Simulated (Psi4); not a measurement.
# UPBE0/6-311++G(2d,2p) (sweep point 8) run of [BPH4]− (SMILES [BH2-]P)

What is the energy change on altering one bond length of [BPH4]− at UPBE0/6-311++G(2d,2p) (sweep point 8)? 

The calculation is run with Psi4 1.11.

## 1. Starting point

[BPH4]−: 6 atoms, total charge -1, spin state doublet. As SMILES, `[BH2-]P`. Geometry: relaxed at GFN2-xTB.

Bond lengths: B1–P2 1.844 Å, B1–H3 1.195 Å, B1–H4 1.190 Å, P2–H5 1.440 Å, P2–H6 1.441 Å. Angles: B1–P2–H5 104.9°, B1–P2–H6 105.2°, P2–B1–H3 122.3°, P2–B1–H4 117.6°, H5–P2–H6 84.4°, H3–B1–H4 120.1°.

## 2. The energy at UPBE0/6-311++G(2d,2p) (sweep point 8)

input.inp

```
memory 1600 MB

molecule system {
  -1 2
  B      0.058330    -0.904490    -0.063420
  P      0.594500     0.859390    -0.069700
  H     -1.074820    -1.226640     0.137320
  H      0.887520    -1.733390    -0.266300
  H     -0.421990     1.553630    -0.816460
  H     -0.043540     1.451500     1.078550
  symmetry c1
}

set {
  basis 6-311++G(2d,2p)
  reference uks
  puream true
  scf_type pk
  dft_radial_points 99
  dft_spherical_points 590
  maxiter 150
}

e, wfn = energy("pbe0", return_wfn=True)
print_variables()
```

Launch:

```sh
$ psi4 -i input.inp -o input.out -n 1
```

input.out:

```text
[...]
  Running in c1 symmetry.
[...]
  Nuclear repulsion =   46.180807373407774
[...]
  Multiplicity = 2
[...]
  Nalpha       = 13
  Nbeta        = 12
[...]
    Number of basis functions: 102
[...]
   @UKS iter   1:  -368.12453754630980   -2.39349e-01   6.77299e-03 ADIIS/DIIS
[...]
   @UKS iter  10:  -368.42444056410102   -1.98854e-08   2.52499e-07 DIIS
[...]
   @S^2 Observed:                7.544208596E-01
[...]
    Orbital Energies [Eh]
    ---------------------
    Alpha Occupied:
       1A    -76.980081     2A     -6.533729     3A     -6.384023
       4A     -4.520738     5A     -4.519433     6A     -4.515583
       7A     -0.453489     8A     -0.288706     9A     -0.182589
      10A     -0.167501    11A     -0.127860    12A     -0.049643
      13A      0.037564
    Alpha Virtual:
      14A      0.128402    15A      0.155906    16A      0.162546
      17A      0.168312    18A      0.184095    19A      0.185361
      20A      0.189843    21A      0.192058    22A      0.197692
      23A      0.220529    24A      0.225621    25A      0.262436
[...]
  @UKS Final Energy:  -368.42444056410102
   => Energetics <=
    Nuclear Repulsion Energy =             46.1808073734077738
    One-Electron Energy =                -604.4166990545572844
    Two-Electron Energy =                 211.5955007815416593
    DFT Exchange-Correlation Energy =     -21.7840496644931925
    Empirical Dispersion Energy =           0.0000000000000000
    VV10 Nonlocal Energy =                  0.0000000000000000
    Total Energy =                       -368.4244405641010189
[...]
 Multipole Moments:
 ------------------------------------------------------------------------------------
     Multipole            Electronic (a.u.)      Nuclear  (a.u.)        Total (a.u.)
 ------------------------------------------------------------------------------------
 L = 1.  Multiply by 2.5417464519 to convert [e a0] to [Debye]
 Dipole X            :          2.0309643           -1.9647676            0.0661968
 Dipole Y            :          1.6522709           -0.5670128            1.0852581
 Dipole Z            :         -0.3107398            0.3604188            0.0496790
 Magnitude           :                                                    1.0884095
[...]
```

Wall time 20 s (1 thread of Intel Xeon Platinum 8488C (Sapphire Rapids), shared host); peak memory 0.72 GiB.

## 3. The distorted shape, same level

calc.dat

```
memory 1600 mb

molecule {
  -1 2
  B     -0.356261    -0.490044     0.038019
  P      0.179909     1.273836     0.031739
  H     -1.489411    -0.812194     0.238759
  H      0.887520    -1.733390    -0.266300
  H     -0.836581     1.968076    -0.715021
  H     -0.458131     1.865946     1.179989
  symmetry c1
}

set basis 6-311++G(2d,2p)
set reference uks
set puream true
set scf_type pk
set dft_radial_points 99
set dft_spherical_points 590
set maxiter 150

E = energy("pbe0")
```

Launch:

```sh
$ psi4 -n 1 calc.dat calc.out
```

calc.out:

```text
[...]
  Running in c1 symmetry.
[...]
  Nuclear repulsion =   44.873264460099001
[...]
  Multiplicity = 2
[...]
  Nalpha       = 13
  Nbeta        = 12
[...]
    Number of basis functions: 102
[...]
   @UKS iter   1:  -368.08144603642637   -2.79308e-01   6.56145e-03 ADIIS/DIIS
[...]
   @UKS iter  11:  -368.37004326510498   -4.61083e-08   2.89240e-07 DIIS
[...]
   @S^2 Observed:                7.596381306E-01
[...]
    Orbital Energies [Eh]
    ---------------------
    Alpha Occupied:
       1A    -76.993762     2A     -6.590711     3A     -6.397486
       4A     -4.534124     5A     -4.532908     6A     -4.529128
       7A     -0.466201     8A     -0.281785     9A     -0.194690
      10A     -0.181578    11A     -0.090269    12A     -0.058944
      13A      0.023188
    Alpha Virtual:
      14A      0.124628    15A      0.149837    16A      0.158465
      17A      0.161901    18A      0.181451    19A      0.183713
      20A      0.184253    21A      0.192246    22A      0.195828
      23A      0.217148    24A      0.232167    25A      0.247453
[...]
  @UKS Final Energy:  -368.37004326510498
   => Energetics <=
    Nuclear Repulsion Energy =             44.8732644600990014
    One-Electron Energy =                -601.4812396038140605
    Two-Electron Energy =                 209.9376387035462983
    DFT Exchange-Correlation Energy =     -21.6997068249362677
    Empirical Dispersion Energy =           0.0000000000000000
    VV10 Nonlocal Energy =                  0.0000000000000000
    Total Energy =                       -368.3700432651049823
[...]
 Multipole Moments:
 ------------------------------------------------------------------------------------
     Multipole            Electronic (a.u.)      Nuclear  (a.u.)        Total (a.u.)
 ------------------------------------------------------------------------------------
 L = 1.  Multiply by 2.5417464519 to convert [e a0] to [Debye]
 Dipole X            :          1.2538773           -1.5931376           -0.3392603
 Dipole Y            :          2.5974555           -0.9385128            1.6589428
 Dipole Z            :         -0.1120829            0.2694912            0.1574083
 Magnitude           :                                                    1.7005781
[...]
```

Wall time 21 s (1 thread of Intel Xeon Platinum 8488C (Sapphire Rapids), shared host); peak memory 0.72 GiB.

## 4. Outcome

At UPBE0/6-311++G(2d,2p) (sweep point 8):

| quantity | value |
| --- | --- |
| first shape: total energy | -368.42444 Eh |
| first shape: HOMO energy (highest over α and β) | 1.02 eV |
| first shape: LUMO energy (lowest over α and β) | 3.49 eV |
| first shape: ⟨S²⟩ | 0.754 |
| distorted shape: total energy | -368.37004 Eh |
| distorted shape: HOMO energy (highest over α and β) | 0.63 eV |
| distorted shape: LUMO energy (lowest over α and β) | 3.39 eV |
| distorted shape: ⟨S²⟩ | 0.760 |
| energy change with the B1–H4 bond stretched from 1.190 to 1.785 Å | 1.480 eV |

With the B1–H4 bond stretched from 1.190 to 1.785 Å the energy rises by 1.48 eV (34 kcal/mol). The first shape isn't relaxed at this level, so the change isn't measured from a minimum. The HOMO (first shape) lies at positive energy, 1.02 eV; only total energies tell whether the electron is bound. The HOMO (distorted shape) lies at positive energy, 0.63 eV; only total energies tell whether the electron is bound.
